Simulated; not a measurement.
# CH4BO (SMILES [BH]OC) at UB3LYP/6-31G(d) (Cartesian functions)

What is the energy change on altering one bond length of CH4BO at UB3LYP/6-31G* (Cartesian functions)? 

The calculation is run with an electronic-structure code.

34 further runs of the same task are left out: 34 set aside as unsound or not needed.

## (1) The structure to begin with

CH4BO has 7 atoms, charge 0, and is taken as a doublet. SMILES: `[BH]OC`. The shape is that of a PBE0-D4/def2-TZVP optimisation. This is one conformer, not always the lowest.

Bond lengths: B1–O2 1.320 Å, O2–C3 1.426 Å, B1–H4 1.207 Å, C3–H5 1.093 Å, C3–H6 1.090 Å, C3–H7 1.090 Å. Angles: B1–O2–C3 124.1°, O2–B1–H4 124.7°, O2–C3–H5 110.9°, O2–C3–H6 108.4°, O2–C3–H7 108.4°, H5–C3–H6 109.9°, H5–C3–H7 109.9°, H6–C3–H7 109.2°.

## (2) A single-point energy at UB3LYP/6-31G(d) (Cartesian functions)

job.yaml reads:

```yaml
crystal:
  periodic: [false, false, false]
  atoms:
    - {symbol: B, position_ang: [-1.319600, -1.025700, -0.172900]}
    - {symbol: O, position_ang: [-0.272400, -0.707100, 0.564500]}
    - {symbol: C, position_ang: [0.642200, 0.338600, 0.243900]}
    - {symbol: H, position_ang: [-1.628500, -0.474200, -1.201600]}
    - {symbol: H, position_ang: [0.357800, 0.834000, -0.687600]}
    - {symbol: H, position_ang: [0.643000, 1.059300, 1.062300]}
    - {symbol: H, position_ang: [1.638900, -0.092800, 0.145600]}
basis:
  gaussian:
    orbitals: "6-31G*"
accuracy: high
output:
  orbitals: {seedname: orbitals}
magnetization:
  spin_polarized: true
  initial_magnetization: 1
hamiltonian:
  xc: {name: B3LYP}
```

Started as:

```console
dft run job.yaml --threads 1 --pin off --max-ram 3480MiB --events-out events.jsonl --progress --plain --runs-dir runs
```

The program printed:

```text
Warning: RAYON_NUM_THREADS=1 ignored (pool sized by the plan → 1); use --threads N
Functional definition: B3LYP
  name "B3LYP"
  parameter a0 = 0.2
  parameter ax = 0.72
  parameter ac = 0.81
  exchange = (1 - a0 - ax)*slater_x + ax*b88_x + a0*exact_x
  correlation = (1 - ac)*vwn_rpa_c + ac*lyp_c
1190 factors; integrals over basis functions are off by at most 2.9e-9 eV
mean field evaluation 1: about -3820.6976 eV, gradient 2.9e1 eV
mean field evaluation 2: about -3814.6505 eV, gradient 5.0e1 eV
mean field evaluation 4: about -3824.0293 eV, gradient 2.0e0 eV
mean field evaluation 8: about -3824.1565 eV, gradient 1.2e-1 eV
mean field evaluation 16: about -3824.1566 eV, gradient 1.1e-4 eV
mean field -3824.15663753 eV, -140.5351643227 hartree, gradient 4.3e-8 eV, S^2 0.751651; 0 other end points of the search recorded, 0 dependent functions left out
reference -3824.15666811 eV, -140.5351654467 hartree; 12, 11 occupied and 41, 42 virtual orbitals, 1190 factors
Total energy: -3824.15666811 eV, -140.5351654467 hartree
```

Run time: 5.4 s. Hardware: 1 thread of Arm Neoverse V1, shared host; peak memory 0.18 GiB.

## (3) The distorted shape

molecule.yaml reads:

```yaml
crystal:
  periodic: [false, false, false]
  atoms:
    - symbol: B
      position_ang: [-1.469133, -0.960978, -0.158152]
    - symbol: O
      position_ang: [-0.421933, -0.642378, 0.579248]
    - symbol: C
      position_ang: [0.492667, 0.403322, 0.258648]
    - symbol: H
      position_ang: [-1.778033, -0.409478, -1.186852]
    - symbol: H
      position_ang: [0.208267, 0.898722, -0.672852]
    - symbol: H
      position_ang: [0.493467, 1.124022, 1.077048]
    - symbol: H
      position_ang: [1.638900, -0.092800, 0.145600]
basis:
  gaussian:
    orbitals: "6-31G*"
accuracy: high
magnetization:
  spin_polarized: true
  initial_magnetization: 1
output: {orbitals: {seedname: orbitals}}
hamiltonian:
  xc: {name: B3LYP}
```

Started as:

```console
dft run molecule.yaml --threads 1 --pin off --max-ram 3480MiB --events-out events.jsonl --progress --plain --runs-dir runs
```

The program printed:

```text
Warning: RAYON_NUM_THREADS=1 ignored (pool sized by the plan → 1); use --threads N
[... 7 set-up lines as earlier in the session ...]
1192 factors; integrals over basis functions are off by at most 2.8e-9 eV
mean field evaluation 1: about -3820.5232 eV, gradient 2.8e1 eV
mean field evaluation 2: about -3814.2976 eV, gradient 5.0e1 eV
mean field evaluation 4: about -3823.7177 eV, gradient 2.0e0 eV
mean field evaluation 8: about -3823.8389 eV, gradient 1.2e-1 eV
mean field evaluation 16: about -3823.8390 eV, gradient 1.0e-4 eV
mean field -3823.83898841 eV, -140.5234909330 hartree, gradient 7.9e-8 eV, S^2 0.751660; 0 other end points of the search recorded, 0 dependent functions left out
reference -3823.83901968 eV, -140.5234920820 hartree; 12, 11 occupied and 41, 42 virtual orbitals, 1192 factors
Total energy: -3823.83901968 eV, -140.5234920820 hartree
```

Run time: 5.4 s. Hardware: 1 thread of Arm Neoverse V1, shared host; peak memory 0.18 GiB.

## (4) What came out

At UB3LYP/6-31G* (Cartesian functions):

```
                                                         quantity          value
                                        first shape: total energy  -140.53517 Eh
                  first shape: HOMO energy (highest over α and β)       -4.84 eV
                   first shape: LUMO energy (lowest over α and β)       -0.71 eV
                                                first shape: ⟨S²⟩          0.752
                                    distorted shape: total energy  -140.52349 Eh
              distorted shape: HOMO energy (highest over α and β)       -4.89 eV
               distorted shape: LUMO energy (lowest over α and β)       -0.76 eV
                                            distorted shape: ⟨S²⟩          0.752
energy change with the C3–H7 bond stretched from 1.090 to 1.254 Å       0.318 eV
```

**Reading.** With the C3–H7 bond stretched from 1.090 to 1.254 Å the energy rises by 0.32 eV (7.3 kcal/mol). The first shape isn't relaxed at this level, so the change isn't measured from a minimum.
